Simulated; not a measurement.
Input (X2C-CCSD(T)/cc-pVTZ-DK):

Input:
```yaml
crystal:
  periodic: [false, false, false]
  atoms:
    - {symbol: O, position_ang: [-1.26170112, 0.44861239, -0.01279754]}
    - {symbol: S, position_ang: [-0.01151049, -0.41288437, -0.00531408]}
    - {symbol: O, position_ang: [1.28472211, 0.37715635, 0.02342570]}
basis:
  gaussian:
    orbitals: cc-pVTZ-DK
total_charge: -1
magnetization: {spin_polarized: true, initial_magnetization: 1}
correlation: {method: ccsd_t, electrons: outside_noble_gas}
```

End of the output:

```
coupled cluster: 0.42 GiB planned
cycle   1  -17.07683017 eV  change    6.3e-1 eV  update   1.3e-1
cycle   2  -17.63319203 eV  change   -5.6e-1 eV  update   4.3e-2
cycle   3  -17.77709514 eV  change   -1.4e-1 eV  update   2.3e-2
cycle   4  -17.76234393 eV  change    1.5e-2 eV  update   7.2e-3
cycle   5  -17.76100490 eV  change    1.3e-3 eV  update   3.4e-3
cycle   6  -17.76164056 eV  change   -6.4e-4 eV  update   9.4e-4
cycle   7  -17.76152545 eV  change    1.2e-4 eV  update   3.6e-4
cycle   8  -17.76165429 eV  change   -1.3e-4 eV  update   1.2e-4
cycle   9  -17.76165993 eV  change   -5.6e-6 eV  update   4.5e-5
cycle  10  -17.76162961 eV  change    3.0e-5 eV  update   1.9e-5
cycle  11  -17.76164612 eV  change   -1.7e-5 eV  update   7.2e-6
perturbative correction -0.82822701 eV, -0.0304367811 hartree
Total energy: -14943.89643845 eV, -549.1780647761 hartree
Relativity: scalar
```
